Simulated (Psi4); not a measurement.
# CCl2 (dichloromethylene) at OMP2/def2-TZVPP (density fitting for correlation)

What is the vertical singlet–triplet gap of CCl2 (dichloromethylene) at OMP2/def2-TZVPP (density fitting for correlation)? 

The calculation is run with Psi4 1.11.

1 further run of the same task is left out (set aside as unsound or not needed).

### 1 The molecule

The species is CCl2 (3 atoms), meant as a singlet with charge 0. SMILES: `Cl[C]Cl`. Geometry: relaxed at PBE0-D4/def2-TZVP.

Bond lengths: Cl1–C2 1.708 Å, C2–Cl3 1.708 Å. Angles: Cl1–C2–Cl3 109.5°.

### 2 The energy at OMP2/def2-TZVPP (density fitting for correlation)

Contents of job.in:

```
memory 1600 MB

molecule {
  0 1
  Cl     1.236700    -0.329300     0.644300
  C     -0.231600    -0.585100    -0.189800
  Cl    -1.005100     0.914500    -0.454500
  units angstrom
  symmetry c1
}

set globals {
  reference       rhf
  puream          true
  e_convergence   1e-09
  d_convergence   1e-08
  scf_type        pk
  num_frozen_docc 11
}

e, wfn = energy('omp2/def2-TZVPP', return_wfn=True)
print_variables()
```

On the command line:

```bash
$ psi4 -i job.in -o job.out -n 1
```

job.out, cut to the lines that bear on the results:

```text
[...]
  Running in c1 symmetry.
[...]
  Nuclear repulsion =  118.034069031944654
[...]
  Multiplicity = 1
[...]
  Nalpha       = 20
  Nbeta        = 20
[...]
    Number of basis functions: 115
[...]
   @RHF iter   1:  -956.76148627763939   -2.92637e-01   2.17635e-03 DIIS/ADIIS
[...]
   @RHF iter  12:  -956.79308561597861   -4.77485e-12   3.66289e-09 DIIS
[...]
    Orbital Energies [Eh]
    ---------------------
    Doubly Occupied:
       1A   -104.880747     2A   -104.880741     3A    -11.406207
       4A    -10.609123     5A    -10.609109     6A     -8.075714
       7A     -8.075708     8A     -8.074440     9A     -8.074433
      10A     -8.073952    11A     -8.073945    12A     -1.230582
      13A     -1.130100    14A     -0.807314    15A     -0.619495
      16A     -0.585194    17A     -0.557570    18A     -0.486293
      19A     -0.469826    20A     -0.398679
[...]
  @RHF Final Energy:  -956.79308561597861
   => Energetics <=
    Nuclear Repulsion Energy =            118.0340690319446537
    One-Electron Energy =               -1555.4159619309100435
    Two-Electron Energy =                 480.5888072829867497
    Total Energy =                       -956.7930856159786117
[...]
 Multipole Moments:
 ------------------------------------------------------------------------------------
     Multipole            Electronic (a.u.)      Nuclear  (a.u.)        Total (a.u.)
 ------------------------------------------------------------------------------------
 L = 1.  Multiply by 2.5417464519 to convert [e a0] to [Debye]
 Dipole X            :          0.2986070           -0.1183992            0.1802078
 Dipole Y            :          0.5959668           -0.2363729            0.3595939
 Dipole Z            :         -0.0000000            0.0000000           -0.0000000
 Magnitude           :                                                    0.4022221
[...]
	Warning: cc_lambda option is changed to TRUE
	For this residual convergence, default PCG convergence is:     1.00e-07
[...]
	DF-MP2 Total Energy (a.u.)         :  -957.30931875012357
[...]
	DF-MP2 Total Energy (a.u.)         :  -957.32162218098620
[...]
	DF-OMP2 Total Energy (a.u.)        :  -957.32162218102565
[...]
```

It took 34 s on 1 thread of Intel Xeon Platinum 8259CL at 2.50GHz (Skylake/Cascade Lake), shared host; peak memory 0.53 GiB.

### 3 The triplet

Contents of ccl2.inp:

```
memory 1600 MB

molecule geom {
  0 3
  Cl     2.33702430    -0.62228681     1.21755054
  C     -0.43766057    -1.10567876    -0.35867002
  Cl    -1.89936373     1.72815454    -0.85888052
  units bohr
  symmetry c1
  no_reorient
  no_com
}

set globals {
  reference       uhf
  puream          true
  e_convergence   1e-09
  d_convergence   1e-08
  scf_type        pk
  num_frozen_docc 11
  maxiter         200
}

e = energy("omp2/def2-TZVPP")
```

On the command line:

```bash
$ psi4 ccl2.inp ccl2.out -n 1
```

ccl2.out, cut to the lines that bear on the results:

```text
[...]
  Running in c1 symmetry.
[...]
  Nuclear repulsion =  118.034069041060604
[...]
  Multiplicity = 3
[...]
  Nalpha       = 21
  Nbeta        = 19
[...]
    Number of basis functions: 115
[...]
   @UHF iter   1:  -956.73591276174466   -2.67058e-01   2.17268e-03 DIIS/ADIIS
[...]
   @UHF iter  15:  -956.78843275637348   -4.32010e-12   5.50006e-09 DIIS
[...]
   @S^2 Observed:                2.023318769E+00
[...]
  @UHF Final Energy:  -956.78843275637348
   => Energetics <=
    Nuclear Repulsion Energy =            118.0340690410606044
    One-Electron Energy =               -1555.8059176420442782
    Two-Electron Energy =                 480.9834158446102492
    Total Energy =                       -956.7884327563734814
  UHF NO Occupations:
  HONO-2 :   19  A 1.9971527
  HONO-1 :   20  A 1.0000000
[...]
 Multipole Moments:
 ------------------------------------------------------------------------------------
     Multipole            Electronic (a.u.)      Nuclear  (a.u.)        Total (a.u.)
 ------------------------------------------------------------------------------------
 L = 1.  Multiply by 2.5417464519 to convert [e a0] to [Debye]
 Dipole X            :         -4.8606108            4.8142663           -0.0463446
 Dipole Y            :        -12.2828679           12.1656788           -0.1171890
 Dipole Z            :         -3.9833611            3.9453702           -0.0379909
 Magnitude           :                                                    0.1316222
[...]
	Warning: cc_lambda option is changed to TRUE
	For this residual convergence, default PCG convergence is:     1.00e-07
[...]
	DF-SCS-MP2 Total Energy (a.u.)     :  -957.25395572252660
	DF-SOS-MP2 Total Energy (a.u.)     :  -957.24662646176216
[...]
	DF-SCS-OMP2 Total Energy (a.u.)    :  -957.26343168576238
	DF-SOS-OMP2 Total Energy (a.u.)    :  -957.21862566769300
	DF-SCS(N)-OMP2 Total Energy (a.u.) :  -957.01327887075229
[...]
	DF-OMP2 Total Energy (a.u.)        :  -957.27938995982083
[...]
```

Run time: 94 s. Hardware: 1 thread of Intel Xeon Platinum 8259CL at 2.50GHz (Skylake/Cascade Lake), shared host; peak memory 0.53 GiB.

### 4 Summary of results

Level: OMP2/def2-TZVPP (density fitting for correlation), 11 core orbitals frozen.

| quantity | value |
| --- | --- |
| singlet: total energy | -957.32162 Eh |
| singlet: HOMO energy (Hartree–Fock orbitals) | -10.85 eV |
| singlet: LUMO energy (Hartree–Fock orbitals) | 0.86 eV |
| singlet: HOMO–LUMO gap (Hartree–Fock orbitals) | 11.71 eV |
| singlet: correlation energy (11 core orbitals frozen) | -528.5 mEh |
| triplet: total energy | -957.27939 Eh |
| triplet: HOMO energy (Hartree–Fock orbitals) (highest over α and β) | -10.39 eV |
| triplet: LUMO energy (Hartree–Fock orbitals) (lowest over α and β) | 0.62 eV |
| triplet: correlation energy (11 core orbitals frozen) | -491.0 mEh |
| triplet: ⟨S²⟩ of the reference determinant | 2.023 |
| vertical energy of the triplet above the singlet | 1.149 eV |

What this shows: At this shape the triplet lies 1.15 eV (111 kJ/mol) above the singlet.
